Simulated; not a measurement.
A run for the program: R-wB97X-V/def2-TZVPPD on CHN (SMILES C#N). Files ending in .json are basis or fitting sets from the Basis Set Exchange.

Input:
```yaml
crystal:
  periodic: [false, false, false]
  atoms:
    - {symbol: C, position_ang: [-0.01203093, 0.58300668, 3.46570393]}
    - {symbol: N, position_ang: [-0.18440930, 0.87744658, 4.56026035]}
    - {symbol: H, position_ang: [0.14834960, 0.30848704, 2.44415403]}
basis:
  gaussian:
    orbitals: def2-TZVPPD.json
hamiltonian:
  xc: {name: wB97X-V}
scf: {lower_state_search: off}
```

Program output:

```
WARN dft: RAYON_NUM_THREADS=1 ignored (pool sized by the plan → 1); use --threads N
Functional definition: wB97X-V
these checks for a lower state are left out or cut short: stability, starts, cluster_reference, orbital_swaps, neighbouring_geometries, increment
integrals: 0.02 GiB planned
412 factors; their error is unknown
integrals: 0.05 GiB planned
112 factors; integrals over basis functions are off by at most 6.8e-5 eV
mean field: 0.23 GiB planned
mean field evaluation 1: about -2539.7628 eV, gradient 3.6e1 eV
mean field evaluation 2: about -2538.4884 eV, gradient 4.5e1 eV
mean field evaluation 4: about -2542.3587 eV, gradient 1.1e0 eV
mean field evaluation 8: about -2542.3641 eV, gradient 2.7e-1 eV
mean field evaluation 16: about -2542.3642 eV, gradient 8.0e-6 eV
mean field -2542.36420762 eV, -93.4301613535 hartree, gradient 8.0e-6 eV, S^2 0.000000; 0 other end points of the search recorded, 0 dependent functions left out
reference -2542.36420628 eV, -93.4301613043 hartree; 7, 7 occupied and 84, 84 virtual orbitals, 412 factors
Total energy: -2542.36420628 eV, -93.4301613043 hartree
Checks for a lower state left out: stability, starts, cluster_reference, orbital_swaps, neighbouring_geometries, increment
```

The run converged.

Cost: roughly 1.3 core-seconds.
